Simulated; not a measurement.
## Molecular dynamics of H$_{8}$OSi$_{2}$

Input file:

```yaml
crystal:
  periodic: [false, false, false]
  atoms:
    - { symbol: Si, position_ang: [0.329615, -0.097364, -0.141107] }
    - { symbol: O, position_ang: [-0.217524, -0.225281, 1.728062] }
    - { symbol: H, position_ang: [-1.178117, -0.410653, 1.855324] }
    - { symbol: H, position_ang: [1.697951, 0.440183, -0.442539] }
    - { symbol: Si, position_ang: [-1.099066, 1.792999, -0.422792] }
    - { symbol: H, position_ang: [-2.532337, 1.489081, -0.059678] }
    - { symbol: H, position_ang: [-0.692307, 2.984435, 0.400448] }
    - { symbol: H, position_ang: [-1.102017, 2.21881, -1.866784] }
    - { symbol: H, position_ang: [-0.17008, -1.055694, -1.188173] }
    - { symbol: H, position_ang: [1.081514, -1.491892, 0.636915] }
    - { symbol: H, position_ang: [0.428871, -1.165424, 1.510123] }
basis:
  gaussian: { orbitals: "6-31G*" }
hamiltonian:
  xc: pbe
md:
  timestep: 0.5
  n_steps: 200
  ensemble: nve
  temperature: 300.0
  initial_velocities: maxwell_boltzmann
  seed: 5115
```

Run as:

```bash
$ dft run input.yaml --threads 1 --pin off --max-ram 2048MiB --backend cpu --events-out ev --progress --plain --runs-dir out
```

It starts at the highest image of a converged band. Of that band: Neighbouring images differ by up to 1.6 eV, so the band resolves the path poorly. A vibrational analysis at the climbing image gives one clearly imaginary mode, 1237i cm⁻¹: a first-order saddle point.

Output, in part (one step line in 4, the closing report, with atoms numbered from 0):

```
md step     0: t =     0.00 fs  T =   300.0 K  F+E_penalty+E_count = -17918.33321776 eV  E_kin = 0.349002 eV  conserved = -17917.98421576 eV  (25 SCF iters)
md step     4: t =     2.00 fs  T =   241.5 K  F+E_penalty+E_count = -17918.26384724 eV  E_kin = 0.280976 eV  conserved = -17917.98287132 eV  (25 SCF iters)
md step     8: t =     4.00 fs  T =   223.9 K  F+E_penalty+E_count = -17918.24366247 eV  E_kin = 0.260480 eV  conserved = -17917.98318233 eV  (24 SCF iters)
md step    12: t =     6.00 fs  T =   258.5 K  F+E_penalty+E_count = -17918.28389414 eV  E_kin = 0.300713 eV  conserved = -17917.98318128 eV  (24 SCF iters)
md step    16: t =     8.00 fs  T =   323.2 K  F+E_penalty+E_count = -17918.35974834 eV  E_kin = 0.375961 eV  conserved = -17917.98378699 eV  (24 SCF iters)
md step    20: t =    10.00 fs  T =   343.1 K  F+E_penalty+E_count = -17918.38269891 eV  E_kin = 0.399102 eV  conserved = -17917.98359649 eV  (26 SCF iters)
md step    24: t =    12.00 fs  T =   364.6 K  F+E_penalty+E_count = -17918.40736411 eV  E_kin = 0.424170 eV  conserved = -17917.98319403 eV  (24 SCF iters)
md step    28: t =    14.00 fs  T =   445.6 K  F+E_penalty+E_count = -17918.50195859 eV  E_kin = 0.518372 eV  conserved = -17917.98358707 eV  (23 SCF iters)
md step    32: t =    16.00 fs  T =   533.6 K  F+E_penalty+E_count = -17918.60442875 eV  E_kin = 0.620749 eV  conserved = -17917.98367945 eV  (24 SCF iters)
md step    36: t =    18.00 fs  T =   600.5 K  F+E_penalty+E_count = -17918.68226246 eV  E_kin = 0.698554 eV  conserved = -17917.98370811 eV  (24 SCF iters)
md step    40: t =    20.00 fs  T =   646.8 K  F+E_penalty+E_count = -17918.73588673 eV  E_kin = 0.752429 eV  conserved = -17917.98345779 eV  (24 SCF iters)
md step    44: t =    22.00 fs  T =   712.1 K  F+E_penalty+E_count = -17918.81216793 eV  E_kin = 0.828371 eV  conserved = -17917.98379715 eV  (24 SCF iters)
md step    48: t =    24.00 fs  T =   729.3 K  F+E_penalty+E_count = -17918.83206372 eV  E_kin = 0.848456 eV  conserved = -17917.98360818 eV  (24 SCF iters)
md step    52: t =    26.00 fs  T =   736.9 K  F+E_penalty+E_count = -17918.84041246 eV  E_kin = 0.857244 eV  conserved = -17917.98316821 eV  (24 SCF iters)
md step    56: t =    28.00 fs  T =   814.1 K  F+E_penalty+E_count = -17918.93080218 eV  E_kin = 0.947076 eV  conserved = -17917.98372661 eV  (24 SCF iters)
md step    60: t =    30.00 fs  T =   882.1 K  F+E_penalty+E_count = -17919.00939397 eV  E_kin = 1.026139 eV  conserved = -17917.98325518 eV  (24 SCF iters)
md step    64: t =    32.00 fs  T =   955.7 K  F+E_penalty+E_count = -17919.09637993 eV  E_kin = 1.111834 eV  conserved = -17917.98454607 eV  (24 SCF iters)
md step    68: t =    34.00 fs  T =   914.2 K  F+E_penalty+E_count = -17919.04665285 eV  E_kin = 1.063561 eV  conserved = -17917.98309213 eV  (24 SCF iters)
md step    72: t =    36.00 fs  T =   946.1 K  F+E_penalty+E_count = -17919.08380327 eV  E_kin = 1.100593 eV  conserved = -17917.98321039 eV  (24 SCF iters)
md step    76: t =    38.00 fs  T =  1052.2 K  F+E_penalty+E_count = -17919.20806221 eV  E_kin = 1.224085 eV  conserved = -17917.98397715 eV  (24 SCF iters)
md step    80: t =    40.00 fs  T =  1115.9 K  F+E_penalty+E_count = -17919.28180566 eV  E_kin = 1.298161 eV  conserved = -17917.98364502 eV  (23 SCF iters)
md step    84: t =    42.00 fs  T =  1124.1 K  F+E_penalty+E_count = -17919.29166985 eV  E_kin = 1.307742 eV  conserved = -17917.98392821 eV  (23 SCF iters)
md step    88: t =    44.00 fs  T =  1097.6 K  F+E_penalty+E_count = -17919.25946130 eV  E_kin = 1.276848 eV  conserved = -17917.98261345 eV  (23 SCF iters)
md step    92: t =    46.00 fs  T =  1228.4 K  F+E_penalty+E_count = -17919.41312446 eV  E_kin = 1.428995 eV  conserved = -17917.98412926 eV  (23 SCF iters)
md step    96: t =    48.00 fs  T =  1289.8 K  F+E_penalty+E_count = -17919.48398403 eV  E_kin = 1.500530 eV  conserved = -17917.98345407 eV  (23 SCF iters)
md step   100: t =    50.00 fs  T =  1339.4 K  F+E_penalty+E_count = -17919.54241307 eV  E_kin = 1.558198 eV  conserved = -17917.98421532 eV  (23 SCF iters)
md step   104: t =    52.00 fs  T =  1341.4 K  F+E_penalty+E_count = -17919.54380652 eV  E_kin = 1.560521 eV  conserved = -17917.98328541 eV  (24 SCF iters)
md step   108: t =    54.00 fs  T =  1384.8 K  F+E_penalty+E_count = -17919.59444835 eV  E_kin = 1.611047 eV  conserved = -17917.98340161 eV  (24 SCF iters)
md step   112: t =    56.00 fs  T =  1450.4 K  F+E_penalty+E_count = -17919.67181168 eV  E_kin = 1.687287 eV  conserved = -17917.98452467 eV  (24 SCF iters)
md step   116: t =    58.00 fs  T =  1408.1 K  F+E_penalty+E_count = -17919.62078835 eV  E_kin = 1.638049 eV  conserved = -17917.98273949 eV  (24 SCF iters)
md step   120: t =    60.00 fs  T =  1431.1 K  F+E_penalty+E_count = -17919.64934379 eV  E_kin = 1.664904 eV  conserved = -17917.98443972 eV  (24 SCF iters)
md step   124: t =    62.00 fs  T =  1367.0 K  F+E_penalty+E_count = -17919.57348921 eV  E_kin = 1.590286 eV  conserved = -17917.98320331 eV  (25 SCF iters)
md step   128: t =    64.00 fs  T =  1361.7 K  F+E_penalty+E_count = -17919.56811843 eV  E_kin = 1.584102 eV  conserved = -17917.98401668 eV  (24 SCF iters)
md step   132: t =    66.00 fs  T =  1301.4 K  F+E_penalty+E_count = -17919.49724959 eV  E_kin = 1.513993 eV  conserved = -17917.98325687 eV  (24 SCF iters)
md step   136: t =    68.00 fs  T =  1326.5 K  F+E_penalty+E_count = -17919.52704205 eV  E_kin = 1.543130 eV  conserved = -17917.98391171 eV  (25 SCF iters)
md step   140: t =    70.00 fs  T =  1350.6 K  F+E_penalty+E_count = -17919.55535362 eV  E_kin = 1.571241 eV  conserved = -17917.98411240 eV  (25 SCF iters)
md step   144: t =    72.00 fs  T =  1279.8 K  F+E_penalty+E_count = -17919.47191393 eV  E_kin = 1.488801 eV  conserved = -17917.98311299 eV  (24 SCF iters)
md step   148: t =    74.00 fs  T =  1270.5 K  F+E_penalty+E_count = -17919.46232412 eV  E_kin = 1.477990 eV  conserved = -17917.98433367 eV  (25 SCF iters)
md step   152: t =    76.00 fs  T =  1206.0 K  F+E_penalty+E_count = -17919.38513659 eV  E_kin = 1.402932 eV  conserved = -17917.98220463 eV  (23 SCF iters)
md step   156: t =    78.00 fs  T =  1275.3 K  F+E_penalty+E_count = -17919.46878493 eV  E_kin = 1.483587 eV  conserved = -17917.98519841 eV  (24 SCF iters)
md step   160: t =    80.00 fs  T =  1161.6 K  F+E_penalty+E_count = -17919.33439385 eV  E_kin = 1.351320 eV  conserved = -17917.98307358 eV  (25 SCF iters)
md step   164: t =    82.00 fs  T =  1121.8 K  F+E_penalty+E_count = -17919.28810035 eV  E_kin = 1.304980 eV  conserved = -17917.98312055 eV  (24 SCF iters)
md step   168: t =    84.00 fs  T =  1159.9 K  F+E_penalty+E_count = -17919.33364572 eV  E_kin = 1.349402 eV  conserved = -17917.98424410 eV  (25 SCF iters)
md step   172: t =    86.00 fs  T =  1188.2 K  F+E_penalty+E_count = -17919.36561172 eV  E_kin = 1.382263 eV  conserved = -17917.98334840 eV  (25 SCF iters)
md step   176: t =    88.00 fs  T =  1254.6 K  F+E_penalty+E_count = -17919.44373856 eV  E_kin = 1.459559 eV  conserved = -17917.98417930 eV  (24 SCF iters)
md step   180: t =    90.00 fs  T =  1244.6 K  F+E_penalty+E_count = -17919.43054017 eV  E_kin = 1.447887 eV  conserved = -17917.98265335 eV  (25 SCF iters)
md step   184: t =    92.00 fs  T =  1374.1 K  F+E_penalty+E_count = -17919.58318126 eV  E_kin = 1.598487 eV  conserved = -17917.98469386 eV  (24 SCF iters)
md step   188: t =    94.00 fs  T =  1367.9 K  F+E_penalty+E_count = -17919.57429657 eV  E_kin = 1.591298 eV  conserved = -17917.98299846 eV  (24 SCF iters)
md step   192: t =    96.00 fs  T =  1396.6 K  F+E_penalty+E_count = -17919.60906764 eV  E_kin = 1.624675 eV  conserved = -17917.98439217 eV  (24 SCF iters)
md step   196: t =    98.00 fs  T =  1366.4 K  F+E_penalty+E_count = -17919.57289150 eV  E_kin = 1.589618 eV  conserved = -17917.98327305 eV  (25 SCF iters)
md step   200: t =   100.00 fs  T =  1380.7 K  F+E_penalty+E_count = -17919.58973410 eV  E_kin = 1.606277 eV  conserved = -17917.98345739 eV  (24 SCF iters)
Total energy: -17919.58977582 eV, -658.5327779272 hartree
Atom 0 at     0.611985     0.140617    -1.386060 Å, force     0.243684    -0.363394     0.312156 eV/Å
Atom 1 at    -0.955436    -0.313287     3.650510 Å, force     1.536844     0.058872     0.659510 eV/Å
Atom 2 at    -0.016330    -0.585489     3.969159 Å, force    -1.852863     0.777362    -0.569941 eV/Å
Atom 3 at     2.006905     0.749564    -1.542037 Å, force    -0.429165    -0.133520     0.224593 eV/Å
Atom 4 at    -0.969644     1.530006    -0.348970 Å, force    -0.180029     0.269569     0.124222 eV/Å
Atom 5 at    -2.292010     0.827295    -0.157086 Å, force     0.143943     0.007464    -0.183050 eV/Å
Atom 6 at    -0.558226     1.941144     1.037383 Å, force     0.172905    -0.054591    -0.046504 eV/Å
Atom 7 at    -1.183449     2.802949    -1.117466 Å, force    -0.091929    -0.004118    -0.040266 eV/Å
Atom 8 at     0.216658    -0.246410    -2.811252 Å, force    -0.021330    -0.103672     0.536604 eV/Å
Atom 9 at     0.649877    -1.023043    -0.350957 Å, force     0.168062     0.362025    -0.856348 eV/Å
Atom 10 at    -1.051162     0.636555     3.934924 Å, force     0.309879    -0.815996    -0.160975 eV/Å
Dipole moment:     0.289673     0.184633     0.200511 e Å
```

The run went to its last step. The conserved energy stayed within 0.2 meV per atom of its start (net change 0.069 meV per atom), so the integration is sound. The kinetic energy rose, since the run started high on the potential surface and went downhill. It ends in pieces (H2O + H6Si2), so much of that is their flight and rotation, not heat. A run of 0.1 ps of so small a system gives no equilibrium averages. The orbitals stay closed-shell, which can raise the energy where a bond breaks towards radicals; this wasn't checked here.

Between its relaxed ends the band would form Si1–H10, O2–H11 and break Si1–O2, H10–H11. These pairs go: Si1–H10 1.77 → 1.56 Å, O2–H11 1.16 → 1.00 Å, Si1–O2 1.95 → 5.29 Å, H10–H11 1.14 → 4.90 Å. In the last frame they stand as after the step (other bonds may differ from the relaxed reactants and products). It ends as H2O + H6Si2. Pairs count as bonded within 1.25 times the sum of covalent radii (0.12 Å more for H–H).

Last frame:

```xyz
11
Properties=species:S:1:pos:R:3
Si 0.612 0.141 -1.386
O -0.955 -0.313 3.651
H -0.016 -0.586 3.969
H 2.007 0.750 -1.542
Si -0.970 1.530 -0.349
H -2.292 0.827 -0.157
H -0.558 1.941 1.037
H -1.183 2.803 -1.117
H 0.217 -0.246 -2.811
H 0.650 -1.023 -0.351
H -1.051 0.637 3.935
```

Run time: 5.7 min on 1 thread of Arm Neoverse V2 (shared host), peak memory 0.11 GiB.
